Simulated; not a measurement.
# HF/def2-SVP run of C3H2ClF (SMILES FC1=CC1Cl)

What is the energy change on altering one bond length of C3H2ClF at HF/def2-SVP? 

The results are computed with an electronic-structure code.

70 further runs of the same task are left out: 70 set aside as unsound or not needed. Runs told in other sessions of the task aren't counted.

### 1 The system as given

The species is C3H2ClF (7 atoms), meant as a singlet with charge 0. SMILES: `FC1=CC1Cl`. The shape is that of a PBE0-D4/def2-TZVP optimisation.

Bond lengths: F1–C2 1.299 Å, C2–C3 1.288 Å, C2–C4 1.439 Å, C3–C4 1.503 Å, C4–Cl5 1.797 Å, C3–H6 1.075 Å, C4–H7 1.086 Å. Some angles: F1–C2–C3 149.0°, F1–C2–C4 144.3°, C3–C2–C4 66.6°, C2–C3–C4 61.5°, C2–C4–C3 51.9°, C2–C4–Cl5 120.4°, C3–C4–Cl5 119.9°, C2–C3–H6 154.3°, C4–C3–H6 144.1°, C2–C4–H7 124.6°.

### 2 The energy at HF/def2-SVP

File in.yaml:

```yaml
crystal:
  periodic: [false, false, false]
  atoms:
    - symbol: F
      position_ang: [0.416000, -2.094500, -0.334400]
    - symbol: C
      position_ang: [0.254800, -0.851400, 0.006900]
    - symbol: C
      position_ang: [0.154700, 0.033300, 0.937200]
    - symbol: C
      position_ang: [0.000700, 0.474100, -0.491600]
    - symbol: Cl
      position_ang: [-1.623600, 0.912000, -1.122900]
    - symbol: H
      position_ang: [0.123900, 0.365700, 1.959300]
    - symbol: H
      position_ang: [0.734800, 1.092800, -1.000200]
basis:
  gaussian:
    orbitals: def2-SVP
hamiltonian:
  xc: hf
accuracy: high
output:
  orbitals: {seedname: orbitals}
```

Launch:

```
$ dft run in.yaml --threads 1 --pin off --max-ram 2610MiB --events-out events.jsonl --progress --plain --runs-dir runs
```

Standard output:

```text
Warning: RAYON_NUM_THREADS=1 ignored (pool sized by the plan → 1); use --threads N
Functional definition: HF
  name "HF"
  exchange = exact_x
  correlation = 0
1846 factors; integrals over basis functions are off by at most 3.8e-9 eV
mean field evaluation 1: about -18318.8861 eV, gradient 2.5e1 eV
mean field evaluation 2: about -18319.0014 eV, gradient 2.5e1 eV
mean field evaluation 4: about -18320.7375 eV, gradient 3.6e0 eV
mean field evaluation 8: about -18320.7817 eV, gradient 1.9e-1 eV
mean field evaluation 16: about -18320.7820 eV, gradient 7.6e-9 eV
mean field -18320.78200704 eV, -673.2763204866 hartree, gradient 7.6e-9 eV, S^2 0.000000; 0 other end points of the search recorded, 0 dependent functions left out
reference -18320.78200704 eV, -673.2763204866 hartree; 23, 23 occupied and 61, 61 virtual orbitals, 1846 factors
Total energy: -18320.78200704 eV, -673.2763204866 hartree
```

Wall time 1.3 s (1 thread of Intel Xeon 6975P-C (Granite Rapids), shared host); peak memory 0.23 GiB.

### 3 The distorted shape

File in.yaml:

```yaml
crystal:
  periodic: [false, false, false]
  atoms:
    - {symbol: F, position_ang: [0.195757, -2.280121, -0.181811]}
    - {symbol: C, position_ang: [0.034557, -1.037021, 0.159489]}
    - {symbol: C, position_ang: [-0.065543, -0.152321, 1.089789]}
    - {symbol: C, position_ang: [-0.219543, 0.288479, -0.339011]}
    - {symbol: Cl, position_ang: [-1.843843, 0.726379, -0.970311]}
    - {symbol: H, position_ang: [-0.096343, 0.180079, 2.111889]}
    - {symbol: H, position_ang: [0.734800, 1.092800, -1.000200]}
basis:
  gaussian:
    orbitals: def2-SVP
output: {orbitals: {seedname: orbitals}}
accuracy: high
hamiltonian:
  xc: hf
```

Launch:

```
$ dft run in.yaml --threads 1 --pin off --max-ram 2610MiB --events-out events.jsonl --progress --plain --runs-dir runs
```

Standard output:

```text
Warning: RAYON_NUM_THREADS=1 ignored (pool sized by the plan → 1); use --threads N
[... 4 set-up lines as earlier in the session ...]
1844 factors; integrals over basis functions are off by at most 3.7e-9 eV
mean field evaluation 1: about -18317.6643 eV, gradient 2.5e1 eV
mean field evaluation 2: about -18317.7800 eV, gradient 2.5e1 eV
mean field evaluation 4: about -18319.5912 eV, gradient 3.7e0 eV
mean field evaluation 8: about -18319.6419 eV, gradient 2.2e-1 eV
mean field evaluation 16: about -18319.6423 eV, gradient 1.1e-8 eV
mean field -18319.64232671 eV, -673.2344380069 hartree, gradient 1.1e-8 eV, S^2 0.000000; 0 other end points of the search recorded, 0 dependent functions left out
reference -18319.64232671 eV, -673.2344380069 hartree; 23, 23 occupied and 61, 61 virtual orbitals, 1844 factors
Total energy: -18319.64232671 eV, -673.2344380069 hartree
```

Run time: 1.3 s. Hardware: 1 thread of Intel Xeon 6975P-C (Granite Rapids), shared host; peak memory 0.23 GiB.

### 4 What came out

At HF/def2-SVP:

| quantity | value |
| --- | --- |
| first shape: total energy | -673.27632 Eh |
| first shape: HOMO energy | -10.79 eV |
| first shape: LUMO energy | 4.21 eV |
| first shape: HOMO–LUMO gap | 15.00 eV |
| distorted shape: total energy | -673.23444 Eh |
| distorted shape: HOMO energy | -10.56 eV |
| distorted shape: LUMO energy | 4.01 eV |
| distorted shape: HOMO–LUMO gap | 14.57 eV |
| energy change with the C4–H7 bond stretched from 1.086 to 1.412 Å | 1.140 eV |

With the C4–H7 bond stretched from 1.086 to 1.412 Å the energy rises by 1.14 eV (110 kJ/mol). The first shape isn't relaxed at this level, so the change isn't measured from a minimum.
